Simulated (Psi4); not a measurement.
# CHF2O (SMILES [O]C(F)F) at UHF/STO-3G

Aim: the vertical doublet–quartet gap of CHF2O at UHF/STO-3G, from 2 runs. 

The results are computed with Psi4 1.11.

### Step 1. The structure to begin with

The species is CHF2O (5 atoms), meant as a doublet with charge 0. As SMILES, `[O]C(F)F`. The coordinates come from a PBE0-D4/def2-TZVP relaxation.

Bond lengths: O1–C2 1.320 Å, C2–F3 1.347 Å, C2–F4 1.347 Å, C2–H5 1.113 Å. Angles: O1–C2–F3 113.9°, O1–C2–F4 113.9°, F3–C2–F4 106.7°, O1–C2–H5 103.3°, F3–C2–H5 109.5°, F4–C2–H5 109.5°.

### Step 2. A single-point energy at UHF/STO-3G

File job.py:

```python
import psi4

psi4.set_memory('1600 MB')
psi4.set_num_threads(1)
psi4.core.set_output_file('chf2o.out', False)

molecule = psi4.geometry("""
0 2
O
C 1 1.319891
F 2 1.347261 1 113.91207
F 2 1.34726 1 113.91551 3 122.72664
H 2 1.11295 1 103.26211 3 -118.63526
units angstrom
symmetry c1
""")

psi4.set_options({
    'basis': 'STO-3G',
    'reference': 'uhf',
    'puream': True,
    'e_convergence': 1e-09,
    'd_convergence': 1e-08,
    'scf_type': 'pk',
    'maxiter': 200,
})

result, w = psi4.energy("hf", molecule=molecule, return_wfn=True)
psi4.oeprop(w, "WIBERG_LOWDIN_INDICES", "DIPOLE", "MAYER_INDICES", title="HF")
print('E =', round(result, 9))
```

The run is started by

```
$ python job.py
```

chf2o.out:

```text
[...]
  Running in c1 symmetry.
[...]
  Nuclear repulsion =  125.371699627692308
[...]
  Multiplicity = 2
[...]
  Nalpha       = 17
  Nbeta        = 16
[...]
    Number of basis functions: 21
[...]
   @UHF iter   1:  -307.58681412059161   -1.69368e+00   2.70480e-02 DIIS/ADIIS
[...]
   @UHF iter  19:  -307.86669841063923   -2.21689e-12   7.01907e-09 DIIS
[...]
   @S^2 Observed:                7.545643506E-01
[...]
    Orbital Energies [Eh]
    ---------------------
    Alpha Occupied:
       1A    -25.967779     2A    -25.967623     3A    -20.356699
       4A    -11.268755     5A     -1.588514     6A     -1.505743
       7A     -1.389970     8A     -0.848940     9A     -0.725632
      10A     -0.659327    11A     -0.650682    12A     -0.551473
      13A     -0.510766    14A     -0.474479    15A     -0.474094
      16A     -0.446921    17A     -0.429118
    Alpha Virtual:
      18A      0.594162    19A      0.598971    20A      0.638838
      21A      0.709437
[...]
  @UHF Final Energy:  -307.86669841063923
   => Energetics <=
    Nuclear Repulsion Energy =            125.3716996276923084
    One-Electron Energy =                -679.7071611566703950
    Two-Electron Energy =                 246.4687631183388135
    Total Energy =                       -307.8666984106392306
  UHF NO Occupations:
  HONO-2 :   15  A 1.9992088
  HONO-1 :   16  A 1.9987649
[...]
 Multipole Moments:
 ------------------------------------------------------------------------------------
     Multipole            Electronic (a.u.)      Nuclear  (a.u.)        Total (a.u.)
 ------------------------------------------------------------------------------------
 L = 1.  Multiply by 2.5417464519 to convert [e a0] to [Debye]
 Dipole X            :          1.2687052           -1.6047556           -0.3360504
 Dipole Y            :         -0.6927470            0.8762680            0.1835210
 Dipole Z            :          0.8785436           -0.7988270            0.0797166
 Magnitude           :                                                    0.3911069
[...]
```

The script printed:

```text
E = -307.866698411
```

It took 1.3 s on 1 thread of Intel Xeon 6975P-C (Granite Rapids), shared host; peak memory 0.18 GiB.

### Step 3. The quartet, same level

File job.dat:

```
memory 1600 MB

molecule {
  0 4
  O     -1.02347567    -0.73264682     2.15031936
  C      0.02078699     0.00226767     0.00774788
  F      2.08380100    -1.33792610    -0.64779812
  F     -1.55977994    -0.06462863    -1.98704702
  H      0.57315393     1.99366106     0.39835427
  units bohr
  symmetry c1
}

set basis STO-3G
set reference uhf
set puream true
set e_convergence 1e-09
set d_convergence 1e-08
set scf_type pk
set maxiter 200

E, wfn = energy("scf", return_wfn=True)
oeprop(wfn, "MAYER_INDICES", "DIPOLE", "QUADRUPOLE", title="SCF")
print_variables()
```

The run is started by

```
$ psi4 -n 1 job.dat job.out
```

job.out:

```text
[...]
  Running in c1 symmetry.
[...]
  Nuclear repulsion =  125.371685186475332
[...]
  Multiplicity = 4
[...]
  Nalpha       = 18
  Nbeta        = 15
[...]
    Number of basis functions: 21
[...]
   @UHF iter   1:  -307.22713794518648   -1.33400e+00   1.61940e-02 DIIS/ADIIS
[...]
   @UHF iter  26:  -307.33999244973637   -9.09495e-13   4.67370e-09 DIIS
[...]
   @S^2 Observed:                3.782779072E+00
[...]
    Orbital Energies [Eh]
    ---------------------
    Alpha Occupied:
       1A    -25.825382     2A    -25.825242     3A    -20.667791
       4A    -11.061678     5A     -1.605012     6A     -1.484532
       7A     -1.443278     8A     -0.885576     9A     -0.811795
      10A     -0.802853    11A     -0.678874    12A     -0.594042
      13A     -0.574970    14A     -0.452279    15A     -0.418898
      16A     -0.389352    17A     -0.384660    18A      0.148912
    Alpha Virtual:
      19A      0.609919    20A      0.693366    21A      0.719944
    Beta Occupied:
[...]
  @UHF Final Energy:  -307.33999244973637
   => Energetics <=
    Nuclear Repulsion Energy =            125.3716851864753323
    One-Electron Energy =                -680.3422267096991618
    Two-Electron Energy =                 247.6305490734874297
    Total Energy =                       -307.3399924497363713
  UHF NO Occupations:
  HONO-2 :   16  A 1.0000000
  HONO-1 :   17  A 1.0000000
[...]
 Multipole Moments:
 ------------------------------------------------------------------------------------
     Multipole            Electronic (a.u.)      Nuclear  (a.u.)        Total (a.u.)
 ------------------------------------------------------------------------------------
 L = 1.  Multiply by 2.5417464519 to convert [e a0] to [Debye]
 Dipole X            :         -0.3625062           -0.0215411           -0.3840473
 Dipole Y            :         -1.3732421            1.4163384            0.0430963
 Dipole Z            :         -0.3194004            1.4052524            1.0858521
 Magnitude           :                                                    1.1525729
 L = 2.  Multiply by 1.3450342976 to convert [e a0^2] to [Debye ang]
 Quadrupole XX       :        -84.1736255           69.4542519          -14.7193736
 Quadrupole XY       :         19.2310666          -18.4286136            0.8024530
[...]
```

It took 1.2 s on 1 thread of Intel Xeon 6975P-C (Granite Rapids), shared host; peak memory 0.18 GiB.

### Step 4. Outcome

Level: UHF/STO-3G.

| quantity | value |
| --- | --- |
| doublet: total energy | -307.86670 Eh |
| doublet: dipole moment | 0.99 D |
| doublet: HOMO energy (highest over α and β) | -10.99 eV |
| doublet: LUMO energy (lowest over α and β) | 7.32 eV |
| doublet: ⟨S²⟩ | 0.755 |
| quartet: total energy | -307.33999 Eh |
| quartet: dipole moment | 2.93 D |
| quartet: ⟨S²⟩ | 3.783 |
| vertical energy of the quartet above the doublet | 14.332 eV |

What this shows: At this shape the quartet lies 14.33 eV (1383 kJ/mol) above the doublet. In a minimal basis such a difference can be off by several eV, whatever the method.
